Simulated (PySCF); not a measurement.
# C4H3F: the cost of one run

Programs: PySCF 2.14.0, with density-fitted response routines of our own. Each step states its level of theory. These are calculated values for one molecule in the gas phase, unless marked as measured. Atoms are numbered from 0 throughout.

### Step 1. Starting geometry

8 atoms, charge 0, multiplicity 1; geometry from: GFN2-xTB. The atoms were then displaced at random by about 0.01 Å, so the start is not that level's minimum.

Bonds of the start (Å): F0–C1 1.38, C1–C2 1.32, C2–C3 1.43, C3–C4 1.34, C4–C2 1.43, C1–H5 1.07, C3–H6 1.06, C4–H7 1.04.

### Step 2. Relaxing the molecule at PBE0-D3(BJ)/def2-SVP

What the job is given:

```
{"job": {"xc": "PBE0", "basis": "def2-SVP", "d3": "d3bj", "grid": 1, "shake": 0.01, "kind": "geom"}, "charge": 0, "multiplicity": 1}
F      2.304420     0.269380     0.731040
C      1.135300    -0.457040     0.721620
C      0.061020    -0.065360     0.058840
C     -0.620430     0.863320    -0.785930
C     -1.291710    -0.229860    -0.390870
H      1.239550    -1.347360     1.304900
H     -0.627580     1.771130    -1.325670
H     -2.145450    -0.823350    -0.366410
```

The run is started by

```
$ OMP_NUM_THREADS=1 python probes_run.py task.json out
```

This one command runs all jobs of the session in turn.

Q: Estimate the wall time and peak memory of this first job on 1 thread of Arm Neoverse V1, shared host.

About 19 s, with a peak of 0.35 GiB.
